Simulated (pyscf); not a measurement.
H₃C–CH₂–O–Si(OH)(OH)–OH (SMILES CCO[Si](O)(O)O) + HO–SiH₃ (SMILES O[SiH3]) -> H₃C–CH₃ (SMILES CC) + HO–SiH₂–O–Si(OH)(OH)–OH (SMILES O[SiH2]O[Si](O)(O)O), a four-centre exchange (singlet surface; C–O, H–Si broken, C–H, O–Si formed). Structures and frequencies: ωB97X-D3(BJ)/def2-SVP in PySCF. Energies in kJ/mol from the separated reactants.

Small-basis levels: PySCF, no dispersion term, spherical d functions. Cost: rough CPU time at the saddle relative to B3LYP/6-31G*, from one job on a shared machine.

```csv
level,barrier,reaction energy,cost
B3LYP/3-21G,219.5,-234.4,0.7
B3LYP/LANL2DZ,290.7,-193.2,0.7
B3LYP/6-31G*,264.1,-204.1,1
M06-2X/6-31G*,___,-212.1,3
B3LYP/6-311+G**,___,-201.5,2
PBE/def2-SVP,220.9,-192.8,2
B3LYP/def2-SVP,267.2,-198.6,1
ωB97M-D3(BJ)/def2-TZVP,___,-215.8,–
```

Problem. Fill in the missing entries.

Solution. 
- M06-2X/6-31G*, barrier: 257.9
- B3LYP/6-311+G**, barrier: 270.0
- ωB97M-D3(BJ)/def2-TZVP, barrier: 241.2

Against the last row the barrier runs from -21.7 (B3LYP/3-21G) to +49.4 kJ/mol (B3LYP/LANL2DZ). ωB97M-D3(BJ)/def2-TZVP has limits of its own. On the reactant side the descent ends in a complex (not fully relaxed), 20.6 kJ/mol under the separated species and 265.1 kJ/mol under the saddle at ωB97X-D3(BJ)/def2-TZVP. From the product side, CH₃• + CH₃• + HO–SiH₂–O–Si(OH)(OH)–OH lies, by one bond made or cut, 46.6 kJ/mol under this saddle at ωB97M-D3(BJ)/def2-TZVP. This is the saddle that the search found; another between the same sides may lie lower.
